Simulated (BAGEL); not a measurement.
**HF/STO-3G (density fitting with cc-pvqz-jkfit) run of NClO (nitrosyl chloride)**

What is the vertical ionisation energy of NClO (nitrosyl chloride) at HF/STO-3G (density fitting with cc-pvqz-jkfit)? 

Program for the calculation: BAGEL 1.2.2.

7 further runs of the same task are left out: 3 that didn't finish, 4 set aside as unsound or not needed.

## 1. The system as given

NClO: 3 atoms, total charge 0, spin state singlet. SMILES: `O=NCl`. The shape is that of a PBE0-D4/def2-TZVP optimisation.

Bond lengths: O1–N2 1.127 Å, N2–Cl3 1.944 Å. Angles: O1–N2–Cl3 113.9°.

## 2. The energy at HF/STO-3G (density fitting with cc-pvqz-jkfit)

Contents of input.json:

```json
{ "bagel": [

{
  "title": "molecule",
  "basis": "sto-3g",
  "df_basis": "cc-pvqz-jkfit",
  "angstrom": "true",
  "geometry": [
    { "atom": "O", "xyz": [    1.000080,   -0.338330,    0.513880 ] },
    { "atom": "N", "xyz": [    0.052050,   -0.599550,   -0.035840 ] },
    { "atom": "Cl", "xyz": [   -1.052130,    0.937900,   -0.478040 ] }
  ]
},
{ "title": "hf" },
{ "title": "print", "file": "orbitals.molden", "orbitals": "true" }

]}
```

Launch:

```bash
$ BAGEL_NUM_THREADS=1 BAGEL input.json > input.out
```

The program printed:

```text
* using 1 threads per process

  ===============================================================
  ===============================================================

  *** Geometry ***

  { "atom" : "O", "xyz" : [      1.889877,     -0.639351,      0.971092 ] },
  { "atom" : "N", "xyz" : [      0.098360,     -1.132985,     -0.067728 ] },
  { "atom" : "Cl", "xyz" : [     -1.988238,      1.772374,     -0.903365 ] },

  Number of auxiliary basis functions:      360

  Since a DF basis is specified, we compute 2- and 3-index integrals:
    o Being stored without compression. Storage requirement is 0.001 GB

  Number of basis functions:       19
  Number of electrons      :       32

    * METHOD: MOLECULE                             0.07

  *** RHF ***

  === Nuclear Repulsion ===
    86.2494624624

      * DIIS with orbital gradients will be used.

  === RHF iteration (sto-3g) ===
      0       -581.95712123          0.02167609           0.01
      1       -582.04467029          0.01023256           0.01
      2       -582.05547391          0.00311942           0.01
      3       -582.05764129          0.00163154           0.01
      4       -582.05892048          0.00040081           0.01
      5       -582.05895939          0.00013390           0.01
      6       -582.05896395          0.00004487           0.01
      7       -582.05896449          0.00000519           0.01
      8       -582.05896450          0.00000155           0.01
      9       -582.05896450          0.00000072           0.01
     10       -582.05896450          0.00000012           0.01
     11       -582.05896450          0.00000006           0.01
     12       -582.05896450          0.00000001           0.01
    * SCF iteration converged.

    * Permanent dipole moment:
           (   -0.687026,     0.551983,    -0.318654) a.u.

    * METHOD: HF                                   0.12

    * METHOD: PRINT                                0.00

  ===============================================================
```

Run time: 0.32 s. Hardware: 1 thread of Arm Neoverse V1, shared host.

## 3. The doublet cation

Contents of calc.json:

```json
{ "bagel": [

{
  "title": "molecule",
  "basis": "sto-3g",
  "df_basis": "cc-pvqz-jkfit",
  "angstrom": true,
  "geometry": [
    { "atom": "O", "xyz": [    1.000080,   -0.338330,    0.513880 ] },
    { "atom": "N", "xyz": [    0.052050,   -0.599550,   -0.035840 ] },
    { "atom": "Cl", "xyz": [   -1.052130,    0.937900,   -0.478040 ] }
  ]
},
{ "title": "uhf", "charge": 1, "nopen": 1 },
{ "title": "print", "file": "orbitals.molden", "orbitals": true }

]}
```

Launch:

```bash
$ BAGEL_NUM_THREADS=1 BAGEL calc.json > calc.out
```

The program printed:

```text
* using 1 threads per process

  ===============================================================
  ===============================================================

  *** Geometry ***

  { "atom" : "O", "xyz" : [      1.889877,     -0.639351,      0.971092 ] },
  { "atom" : "N", "xyz" : [      0.098360,     -1.132985,     -0.067728 ] },
  { "atom" : "Cl", "xyz" : [     -1.988238,      1.772374,     -0.903365 ] },

  Number of auxiliary basis functions:      360

  Since a DF basis is specified, we compute 2- and 3-index integrals:
    o Being stored without compression. Storage requirement is 0.001 GB

  Number of basis functions:       19
  Number of electrons      :       32

    * METHOD: MOLECULE                             0.07

  *** Open-shell HF ***

  === Nuclear Repulsion ===
    86.2494624624

      * DIIS with orbital gradients will be used.

  === UHF iteration (sto-3g) ===
      0       -581.52127478          0.06038788           0.01
      1       -581.67736344          0.03658838           0.01
      2       -581.71375885          0.02521096           0.01
      3       -581.72798206          0.00585544           0.01
      4       -581.73164769          0.00221491           0.01
      5       -581.73345835          0.00098980           0.01
      6       -581.73413443          0.00063570           0.01
      7       -581.73465806          0.00052876           0.01
      8       -581.73536821          0.00039861           0.01
      9       -581.73639419          0.00019789           0.01
     10       -581.73655776          0.00017140           0.01
     11       -581.73706156          0.00018669           0.01
     12       -581.73702493          0.00030271           0.01
     13       -581.73725761          0.00010591           0.01
     14       -581.73750808          0.00013131           0.01
     15       -581.73751605          0.00009382           0.01
     16       -581.73750634          0.00005873           0.01
     17       -581.73754016          0.00008035           0.01
     18       -581.73755551          0.00004473           0.01
     19       -581.73755620          0.00003725           0.01
     20       -581.73755951          0.00002814           0.01
     21       -581.73756101          0.00001235           0.01
     22       -581.73756164          0.00000563           0.01
     23       -581.73756211          0.00000460           0.01
     24       -581.73756223          0.00000170           0.01
     25       -581.73756226          0.00000095           0.01
     26       -581.73756228          0.00000052           0.01
     27       -581.73756228          0.00000015           0.01
     28       -581.73756228          0.00000010           0.01
     29       -581.73756228          0.00000009           0.01
     30       -581.73756228          0.00000004           0.01
     31       -581.73756228          0.00000003           0.01
     32       -581.73756228          0.00000003           0.01
     33       -581.73756228          0.00000001           0.01
     34       -581.73756228          0.00000000           0.01
    * SCF iteration converged.

    * S^2 (UHF) is 1.0238

    * Permanent dipole moment:
           (   -0.759135,     0.543590,    -0.359233) a.u.

    * METHOD: UHF                                  0.41

    * METHOD: PRINT                                0.00

  ===============================================================
```

Run time: 0.62 s. Hardware: 1 thread of Arm Neoverse V1, shared host.

## 4. Outcome

Level: HF/STO-3G (density fitting with cc-pvqz-jkfit).

| quantity | value |
| --- | --- |
| singlet NClO: total energy | -582.05896 Eh |
| singlet NClO: dipole moment | 2.38 D |
| singlet NClO: HOMO energy | -9.44 eV |
| singlet NClO: LUMO energy | 4.00 eV |
| singlet NClO: HOMO–LUMO gap | 13.44 eV |
| doublet cation: total energy | -581.73756 Eh |
| doublet cation: ⟨S²⟩ | 1.024 |
| vertical ionisation energy (to the doublet cation) | 8.746 eV |

The vertical ionisation energy comes to 8.75 eV (202 kcal/mol). −ε(HOMO) before ionisation, 9.44 eV, is 0.69 eV above this ionisation energy. In a minimal basis such a difference can be off by several eV, whatever the method. ⟨S²⟩ (doublet cation) is 1.02 where a pure doublet has 0.75: the reference is spin-contaminated.
